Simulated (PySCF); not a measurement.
Highest orbital energy against ionisation energy along the halogens

Calculated with PySCF 2.14, no spin-orbit coupling. Each cell gives −ε(HOMO) / ΔSCF in eV; NIST values include spin-orbit coupling, (s) semi-empirical, (t) theoretical.

| species | UHF | LDA | PBE | PBE0 | r2SCAN | NIST (lowest levels) |
| --- | --- | --- | --- | --- | --- | --- |
| F (aug-cc-pwCVDZ, non-relativistic) | 18.513 / 15.760 | 10.355 / 18.013 | 10.298 / 17.704 | 12.569 / 17.513 | 10.804 / 17.627 | 17.423 |
| Cl (aug-cc-pwCVDZ, non-relativistic) | 13.053 / 11.821 | 8.197 / 13.243 | 8.120 / 13.012 | 9.591 / 12.999 | 8.455 / 13.058 | 12.968 |
| Br (aug-cc-pwCVDZ-PP with ECP10MDF, ECP) | 11.730 / 10.741 | 7.512 / 12.050 | 7.389 / 11.775 | 8.705 / 11.790 | 7.722 / 11.865 | 11.814 |
| I (aug-cc-pwCVDZ-PP with ECP28MDF, ECP) | 10.361 / 9.584 | 6.841 / 10.818 | 6.691 / 10.528 | 7.840 / 10.556 | 6.978 / 10.573 | 10.451 |
| At (aug-cc-pwCVDZ-PP with ECP60MDF, ECP) | 9.725 / 9.019 | 6.498 / 10.289 | 6.318 / 9.977 | 7.395 / 9.993 | 6.577 / 9.966 | 9.318 |

How far is −ε(HOMO) from ΔSCF on average for each method, and why?

UHF 1.29 eV; LDA -5.00 eV; PBE -4.84 eV; PBE0 -3.35 eV; r2SCAN -4.51 eV. Hartree-Fock orbital energies lack relaxation and so exceed the ΔSCF value; semilocal functionals have convex E(N) from self-interaction, so their HOMO lies far too high; exact exchange moves hybrids part of the way back.
